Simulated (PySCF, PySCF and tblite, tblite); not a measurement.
# C₂H₆O₂: conformers and averaged spectra, part 4 of 4

PySCF and tblite. Atoms count from 0. Earlier steps stand in the parts before.

## Step 26: Couplings, conformer 1: B3LYP/pcSseg-1+pcJ-1

What the job is given:

```
{"job": {"xc": "B3LYP", "basis": {"default": "pcSseg-1", "H": "pcJ-1"}, "nuclei": ["H", "F", "P", "Si", "B"], "kind": "j"}, "charge": 0, "multiplicity": 1}
O     -0.477877     1.440744     0.248775
C     -0.789783     0.070666     0.121414
C      0.453468    -0.715872    -0.245813
O      1.484055    -0.453497     0.657118
H     -0.310066     1.791940    -0.632876
H     -1.604187    -0.109078    -0.606341
H     -1.148304    -0.252725     1.111431
H      0.744819    -0.462399    -1.290997
H      0.239309    -1.797724    -0.233923
H      1.417448     0.492599     0.848685
```

Output:

```text
coarse grid: 8064 points
cycle   1  E = -230.0607446859  dE =  4.319e-01  |g| = 8.800e-01  |ddm| = 2.229e+00
cycle   2  E = -229.8739264123  dE =  1.868e-01  |g| = 1.351e+00  |ddm| = 1.655e+00
cycle   3  E = -230.1946180876  dE = -3.207e-01  |g| = 8.291e-02  |ddm| = 1.130e+00
cycle   4  E = -230.1958163692  dE = -1.198e-03  |g| = 3.398e-02  |ddm| = 7.589e-02
cycle   5  E = -230.1960856675  dE = -2.693e-04  |g| = 7.993e-03  |ddm| = 2.977e-02
cycle   6  E = -230.1960991582  dE = -1.349e-05  |g| = 7.177e-04  |ddm| = 6.506e-03
cycle   7  E = -230.1960992546  dE = -9.648e-08  |g| = 2.829e-04  |ddm| = 7.761e-04
final grid: 77064 points
cycle   8  E = -230.2474613690  dE = -3.227e-05  |g| = 4.580e-03  |ddm| = 1.703e-02
cycle   9  E = -230.2474581228  dE =  3.246e-06  |g| = 6.080e-03  |ddm| = 6.908e-03
cycle  10  E = -230.2474659882  dE = -7.865e-06  |g| = 6.385e-04  |ddm| = 3.853e-03
cycle  11  E = -230.2474660507  dE = -6.252e-08  |g| = 2.202e-04  |ddm| = 5.686e-04
cycle  12  E = -230.2474660597  dE = -8.983e-09  |g| = 2.321e-05  |ddm| = 1.687e-04
cycle  13  E = -230.2474660598  dE = -8.936e-11  |g| = 7.143e-06  |ddm| = 2.316e-05
converged SCF energy = -230.2474660598

Indirect spin-spin couplings (Hz)
  i      j    bonds     total        FC       PSO       DSO        SD
  4 H    5 H    3      3.399     3.542     0.523    -0.666         -
  4 H    6 H    3     16.421    16.978     3.996    -4.553         -
  4 H    7 H    4      0.218     0.082    -1.099     1.235         -
  4 H    8 H    4     -1.075    -0.714     1.703    -2.063         -
  5 H    6 H    2    -13.366   -13.228     1.936    -2.074         -
  5 H    7 H    3      2.927     2.960     0.197    -0.230         -
  5 H    8 H    3      0.541     0.627     0.379    -0.465         -
  5 H    9 H    4     -0.696    -0.285     1.649    -2.060         -
  6 H    7 H    3     12.648    13.125     2.393    -2.870         -
  6 H    8 H    3      3.786     3.821     0.241    -0.276         -
  6 H    9 H    4     -0.455    -0.326    -0.111    -0.019         -
  7 H    8 H    2    -13.182   -13.079     1.827    -1.930         -
  7 H    9 H    3     -0.974    -0.666     1.324    -1.631         -
  8 H    9 H    3     14.808    15.365     3.815    -4.372         -
```

It took 4 s on 1 thread of Arm Neoverse V2, shared host; peak memory 0.56 GiB.

In short: HOMO -7.35 eV, LUMO 0.62 eV; dipole 2.45 D.

## Step 27: Couplings, conformer 2: B3LYP/pcSseg-1+pcJ-1

What the job is given:

```
{"job": {"xc": "B3LYP", "basis": {"default": "pcSseg-1", "H": "pcJ-1"}, "nuclei": ["H", "F", "P", "Si", "B"], "kind": "j"}, "charge": 0, "multiplicity": 1}
O     -1.130035    -0.742076     0.591789
C     -0.609497     0.175445    -0.343139
C      0.875695    -0.099917    -0.424016
O      1.114539    -1.427852    -0.783948
H     -2.085764    -0.778372     0.498971
H     -0.789692     1.225824    -0.040184
H     -1.057394     0.025164    -1.344083
H      1.335250     0.152089     0.554409
H      1.337332     0.553828    -1.181100
H      0.530498    -1.949976    -0.217378
```

Output:

```text
coarse grid: 8064 points
cycle   1  E = -230.0623530577  dE =  4.354e-01  |g| = 8.775e-01  |ddm| = 2.231e+00
cycle   2  E = -229.8820477610  dE =  1.803e-01  |g| = 1.336e+00  |ddm| = 1.651e+00
cycle   3  E = -230.1955161664  dE = -3.135e-01  |g| = 7.673e-02  |ddm| = 1.129e+00
cycle   4  E = -230.1965060135  dE = -9.898e-04  |g| = 3.309e-02  |ddm| = 6.815e-02
cycle   5  E = -230.1967569290  dE = -2.509e-04  |g| = 8.077e-03  |ddm| = 2.852e-02
cycle   6  E = -230.1967702577  dE = -1.333e-05  |g| = 1.634e-03  |ddm| = 6.685e-03
cycle   7  E = -230.1967706514  dE = -3.937e-07  |g| = 6.403e-04  |ddm| = 1.407e-03
final grid: 77064 points
cycle   8  E = -230.2477128635  dE = -3.043e-05  |g| = 4.891e-03  |ddm| = 1.284e-02
cycle   9  E = -230.2477092420  dE =  3.621e-06  |g| = 6.434e-03  |ddm| = 7.371e-03
cycle  10  E = -230.2477182066  dE = -8.965e-06  |g| = 5.929e-04  |ddm| = 4.105e-03
cycle  11  E = -230.2477182608  dE = -5.420e-08  |g| = 2.057e-04  |ddm| = 5.358e-04
cycle  12  E = -230.2477182684  dE = -7.605e-09  |g| = 1.350e-05  |ddm| = 1.444e-04
cycle  13  E = -230.2477182684  dE = -3.229e-11  |g| = 2.442e-06  |ddm| = 1.278e-05
converged SCF energy = -230.2477182684

Indirect spin-spin couplings (Hz)
  i      j    bonds     total        FC       PSO       DSO        SD
  4 H    5 H    3     -0.644    -0.294     1.351    -1.700         -
  4 H    6 H    3      3.483     3.617     0.290    -0.424         -
  4 H    7 H    4     -0.862    -0.466     2.421    -2.816         -
  4 H    8 H    4      2.307     2.703     2.168    -2.564         -
  5 H    6 H    2     -8.561    -8.437     1.966    -2.090         -
  5 H    7 H    3      2.913     2.937     0.168    -0.193         -
  5 H    8 H    3      0.879     0.957     0.340    -0.418         -
  5 H    9 H    4     -0.855    -0.442     1.671    -2.084         -
  6 H    7 H    3     11.940    12.415     2.405    -2.881         -
  6 H    8 H    3      3.514     3.547     0.193    -0.226         -
  6 H    9 H    4     -0.472    -0.268     0.193    -0.398         -
  7 H    8 H    2    -12.917   -12.795     1.899    -2.021         -
  7 H    9 H    3     -0.268    -0.011     0.988    -1.244         -
  8 H    9 H    3     15.531    16.088     3.906    -4.463         -
```

It took 4 s on 1 thread of Arm Neoverse V2, shared host; peak memory 0.56 GiB.

Key values: HOMO -7.32 eV, LUMO 0.71 eV; dipole 2.70 D.

## Step 28: Couplings, conformer 3: B3LYP/pcSseg-1+pcJ-1

What the job is given:

```
{"job": {"xc": "B3LYP", "basis": {"default": "pcSseg-1", "H": "pcJ-1"}, "nuclei": ["H", "F", "P", "Si", "B"], "kind": "j"}, "charge": 0, "multiplicity": 1}
O      1.592124    -0.466192     0.536592
C      0.521019    -0.543185    -0.361231
C     -0.519231     0.544072    -0.127084
O     -1.590277     0.467149    -1.024990
H      2.084289     0.339112     0.346435
H      0.052968    -1.531423    -0.208983
H      0.842145    -0.507382    -1.421315
H     -0.051144     1.532314    -0.279247
H     -0.840428     0.508225     0.932974
H     -2.082582    -0.338034    -0.834791
```

Output:

```text
coarse grid: 8064 points
cycle   1  E = -230.0605313015  dE =  4.212e-01  |g| = 8.712e-01  |ddm| = 2.239e+00
cycle   2  E = -229.9029603011  dE =  1.576e-01  |g| = 1.292e+00  |ddm| = 1.541e+00
cycle   3  E = -230.1917036065  dE = -2.887e-01  |g| = 7.858e-02  |ddm| = 9.939e-01
cycle   4  E = -230.1927249384  dE = -1.021e-03  |g| = 3.523e-02  |ddm| = 7.082e-02
cycle   5  E = -230.1930198146  dE = -2.949e-04  |g| = 5.378e-03  |ddm| = 2.939e-02
cycle   6  E = -230.1930256542  dE = -5.840e-06  |g| = 3.239e-04  |ddm| = 3.727e-03
final grid: 77064 points
cycle   7  E = -230.2436142545  dE = -3.112e-05  |g| = 4.883e-03  |ddm| = 1.251e-02
cycle   8  E = -230.2436102695  dE =  3.985e-06  |g| = 6.587e-03  |ddm| = 7.511e-03
cycle   9  E = -230.2436195110  dE = -9.242e-06  |g| = 6.393e-04  |ddm| = 4.196e-03
cycle  10  E = -230.2436195762  dE = -6.519e-08  |g| = 1.957e-04  |ddm| = 5.505e-04
cycle  11  E = -230.2436195832  dE = -7.032e-09  |g| = 1.336e-05  |ddm| = 1.387e-04
cycle  12  E = -230.2436195832  dE = -3.212e-11  |g| = 1.893e-06  |ddm| = 1.449e-05
converged SCF energy = -230.2436195832

Indirect spin-spin couplings (Hz)
  i      j    bonds     total        FC       PSO       DSO        SD
  4 H    5 H    3     17.015    17.575     4.052    -4.612         -
  4 H    6 H    3      3.006     3.183     0.655    -0.831         -
  4 H    8 H    4     -0.355    -0.119     0.749    -0.985         -
  4 H    9 H    5     -0.333     0.014     1.504    -1.851         -
  5 H    6 H    2    -12.812   -12.728     1.772    -1.856         -
  5 H    7 H    3     13.171    13.645     2.409    -2.883         -
  5 H    8 H    3      5.933     5.986     0.348    -0.402         -
  6 H    7 H    3      5.931     5.985     0.348    -0.402         -
  6 H    8 H    3     12.314    12.769     2.410    -2.866         -
  6 H    9 H    4     -0.355    -0.119     0.749    -0.986         -
  7 H    8 H    2    -12.813   -12.729     1.772    -1.856         -
  7 H    9 H    3     17.013    17.573     4.052    -4.612         -
  8 H    9 H    3      3.009     3.185     0.654    -0.831         -
```

It took 3.9 s on 1 thread of Arm Neoverse V2, shared host; peak memory 0.56 GiB.

This run: HOMO -7.31 eV, LUMO 0.75 eV; dipole 0.00 D.

## Step 29: Couplings, conformer 4: B3LYP/pcSseg-1+pcJ-1

What the job is given:

```
{"job": {"xc": "B3LYP", "basis": {"default": "pcSseg-1", "H": "pcJ-1"}, "nuclei": ["H", "F", "P", "Si", "B"], "kind": "j"}, "charge": 0, "multiplicity": 1}
O     -1.758039    -0.071726     0.540000
C     -0.668983    -0.210382    -0.326573
C      0.595481     0.450841     0.203743
O      1.659075     0.386832    -0.702291
H     -1.547500    -0.524112     1.363672
H     -0.944917     0.268454    -1.278957
H     -0.452329    -1.276115    -0.561131
H      0.856067     0.004454     1.188917
H      0.386767     1.515913     0.389590
H      1.883261    -0.539505    -0.839497
```

Output:

```text
coarse grid: 8064 points
cycle   1  E = -230.0573817853  dE =  4.273e-01  |g| = 8.776e-01  |ddm| = 2.242e+00
cycle   2  E = -229.8888713752  dE =  1.685e-01  |g| = 1.317e+00  |ddm| = 1.594e+00
cycle   3  E = -230.1912279726  dE = -3.024e-01  |g| = 7.720e-02  |ddm| = 1.037e+00
cycle   4  E = -230.1921833318  dE = -9.554e-04  |g| = 3.603e-02  |ddm| = 7.066e-02
cycle   5  E = -230.1924930410  dE = -3.097e-04  |g| = 5.406e-03  |ddm| = 3.026e-02
cycle   6  E = -230.1924988596  dE = -5.819e-06  |g| = 4.975e-04  |ddm| = 3.839e-03
final grid: 77064 points
cycle   7  E = -230.2430536307  dE = -2.859e-05  |g| = 4.877e-03  |ddm| = 1.251e-02
cycle   8  E = -230.2430495958  dE =  4.035e-06  |g| = 6.594e-03  |ddm| = 7.295e-03
cycle   9  E = -230.2430587972  dE = -9.201e-06  |g| = 6.397e-04  |ddm| = 4.183e-03
cycle  10  E = -230.2430588625  dE = -6.527e-08  |g| = 1.929e-04  |ddm| = 5.550e-04
cycle  11  E = -230.2430588695  dE = -6.967e-09  |g| = 1.368e-05  |ddm| = 1.368e-04
cycle  12  E = -230.2430588695  dE = -3.320e-11  |g| = 2.661e-06  |ddm| = 1.378e-05
converged SCF energy = -230.2430588695

Indirect spin-spin couplings (Hz)
  i      j    bonds     total        FC       PSO       DSO        SD
  4 H    5 H    3     17.837    18.403     4.064    -4.630         -
  4 H    6 H    3      2.191     2.387     0.770    -0.967         -
  4 H    7 H    4      0.160    -0.052    -1.434     1.646         -
  4 H    8 H    4     -0.383    -0.155     0.686    -0.913         -
  5 H    6 H    2    -12.611   -12.527     1.762    -1.846         -
  5 H    7 H    3     12.524    12.989     2.406    -2.871         -
  5 H    8 H    3      6.289     6.320     0.272    -0.304         -
  5 H    9 H    4     -0.384    -0.156     0.690    -0.918         -
  6 H    7 H    3      5.382     5.463     0.413    -0.494         -
  6 H    8 H    3     12.527    12.992     2.406    -2.871         -
  6 H    9 H    4      0.156    -0.057    -1.438     1.651         -
  7 H    8 H    2    -12.599   -12.515     1.763    -1.847         -
  7 H    9 H    3      2.226     2.422     0.766    -0.962         -
  8 H    9 H    3     17.821    18.386     4.065    -4.631         -
```

Wall time 3.9 s (1 thread of Arm Neoverse V2, shared host); peak memory 0.57 GiB.

Key values: HOMO -7.36 eV, LUMO 0.74 eV; dipole 2.45 D.

## Step 30: Averages: properties at PBE0/pcSseg-2

What the job is given:

```
{"job": {"study": "conf", "smiles": "OCCO", "search": {"seed": 7008, "n_embed": 150, "ff_keep": 22, "window": 4.0, "nmax": 7, "temps": [150, 200, 250, 298.15, 400], "t_ref": 298.15, "order": 0.001, "geom": true}, "level": {"nmr": {"xc": "PBE0", "basis": "pcSseg-2"}, "sp": {"xc": "PBE0", "basis": "def2-TZVP"}, "j": {"xc": "B3LYP", "basis": {"default": "pcSseg-1", "H": "pcJ-1"}, "nuclei": ["H", "F", "P", "Si", "B"], "top": 4}}, "kind": "conf"}, "charge": 0, "multiplicity": 1}
O     -1.130035    -0.742076     0.591789
C     -0.609497     0.175445    -0.343139
C      0.875695    -0.099917    -0.424016
O      1.114539    -1.427852    -0.783948
H     -2.085764    -0.778372     0.498971
H     -0.789692     1.225824    -0.040184
H     -1.057394     0.025164    -1.344083
H      1.335250     0.152089     0.554409
H      1.337332     0.553828    -1.181100
H      0.530498    -1.949976    -0.217378
```

Output:

```text
conformer  sym    E(xTB)   E(DFT)   G(298.15 K)  weight  dipole/D
    1     C1      0.000    0.133    0.164   0.4060    2.336
    2     C1      0.962    0.000    0.000   0.5355    2.578
    3     Ci      0.540    2.667    3.023   0.0033    0.000
    4     C2      1.012    2.859    3.125   0.0027    2.373
    5     C2      1.380    1.111    1.479   0.0441    0.028
    6     C1      1.938    2.903    2.620   0.0064    2.234
    7     C2h     2.776    2.952    3.352   0.0019    0.039

mean shielding (ppm) by class
class atoms           150 K      200 K      250 K   298.15 K      400 K
  0 O  0,3          310.406    310.391      310.4    310.407    310.392
  1 C  1,2          116.312    116.276    116.249    116.224    116.166
  2 H  4,9           30.115     30.127     30.138     30.151     30.188
  3 H  5,6,7         27.646     27.649     27.652     27.654     27.658
```

The search (ETKDG and KDG, MMFF94s, GFN2-xTB) embedded 150 structures, kept 8 distinct ones after the force field and 8 after xTB; 7 were carried on (window 4.0 kcal/mol at the search's own energies). Energies: PBE0/def2-TZVP with D3(BJ).

The conformers at 298 K:

```csv
no.,group,mirror pair,ΔE xTB,ΔE DFT,ΔG,weight (%),μ (D),H4–O0–C1–C2 (°),O0–C1–C2–O3 (°),C1–C2–O3–H9 (°),"A, B, C (GHz)"
1,C1,yes,0.00,0.13,0.16,40.6,2.34,72,53,-39,"15.08, 5.84, 4.77"
2,C1,yes,0.96,0.00,0.00,53.6,2.58,-164,57,-47,"15.30, 5.87, 4.77"
3,Ci,no,0.54,2.67,3.02,0.3,0.00,-67,180,67,"29.71, 3.95, 3.71"
4,C2,yes,1.01,2.86,3.12,0.3,2.37,-63,-176,-63,"29.68, 3.96, 3.72"
5,C2,yes,1.38,1.11,1.48,4.4,0.03,-76,56,-76,"15.03, 5.75, 4.65"
6,C1,yes,1.94,2.90,2.62,0.6,2.23,69,179,-175,"30.29, 4.00, 3.74"
7,C2h,no,2.78,2.95,3.35,0.2,0.04,177,180,-179,"30.90, 4.06, 3.76"
```

Energies in kcal/mol. ΔG holds xTB vibrations and rotation, symmetry numbers and mirror pairs.

Weights (%) by temperature:

```csv
no.,150 K,200 K,250 K,298 K,400 K
2,60.6,57.7,55.4,53.6,49.9
1,38.6,40.3,40.8,40.6,39.3
5,0.8,1.9,3.2,4.4,6.5
6,0.0,0.1,0.3,0.6,2.0
3,0.0,0.0,0.1,0.3,1.0
4,0.0,0.0,0.1,0.3,0.8
```

Other ways of weighting, at the same temperature:

```csv
scheme,2,1,5,6,3,4,mean μ (D)
DFT free energy,54,41,4,1,0,0,2.35
"DFT energy, symmetry counted",53,42,4,0,0,0,2.36
DFT energy alone,50,40,8,0,1,0,2.26
"xTB energy, symmetry counted",12,63,3,2,13,6,1.99
xTB free energy,12,59,3,4,14,7,1.96
lowest conformer only,100,0,0,0,0,0,2.58
equal weights,14,14,14,14,14,14,1.37
conformers found from three starts alone,0,99,0,0,1,0,2.32
```

Shifts against references run at the same level (17O H2O 328.2, 1H TMS 31.25, 13C TMS 184.1 ppm of shielding), by class of atoms, at 298 K:

```csv
atoms,environment,no. 2,no. 1,no. 5,average
"C1, C2",sp3 CH2 bonded to O,67.3,68.7,68.1,67.9
"H5, H6, H7, H8",hydrogen on an sp3 CH2 bonded to O,3.63,3.55,3.47,3.59
"H4, H9",hydrogen on an alcohol oxygen,1.30,0.86,1.06,1.09
"O0, O3",alcohol oxygen,16.8,19.4,13.8,17.7
```

Couplings (Hz, B3LYP/pcSseg-1+pcJ-1; one pair named for each class), from conformers that hold 95 % of the weight:

```csv
pair,bonds,no. 2,no. 1,no. 3,average
H5–H6,2,-10.7,-13.3,-12.8,-11.8
H5–H8,3,6.4,6.6,5.9,6.5
H4–H5,3,4.5,8.4,10.0,6.2
H5–H7,3,3.2,3.4,12.7,3.3
```

Effective distances for nuclear Overhauser effects, ⟨r⁻⁶⟩^(−1/6) over all pairs of two classes (Å): H4···H5 2.65.

## Step 31: Outcome

What follows sums up all 4 parts.

| quantity | value |
| --- | --- |
| conformers | 7; the first in weight is no. 2 (C1), 54 % at 298 K |
| root-mean-square dipole | 2.41 D |
| averaged 13C shifts (PBE0/pcSseg-2) | 67.9 ppm |
| averaged 1H shifts (PBE0/pcSseg-2) | 3.59, 1.09 ppm |

Conformer 2 leads with 54 % at 298 K, and its share goes from 61 % at 150 K to 50 % at 400 K. xTB puts no. 1 lowest, DFT no. 2. Among conformers over 5 %, H4, H9 differ by 0.44 ppm, while the average moves by 0.07 ppm from 150 to 400 K. Among vicinal couplings, H5–H7 differs most between the conformers listed (3.2 for no. 2, 3.4 for no. 1, 12.7 for no. 3; average 3.3 Hz). Protons on O, N, S or Se exchange and bind to solvent, so their values hold for the lone molecule only.
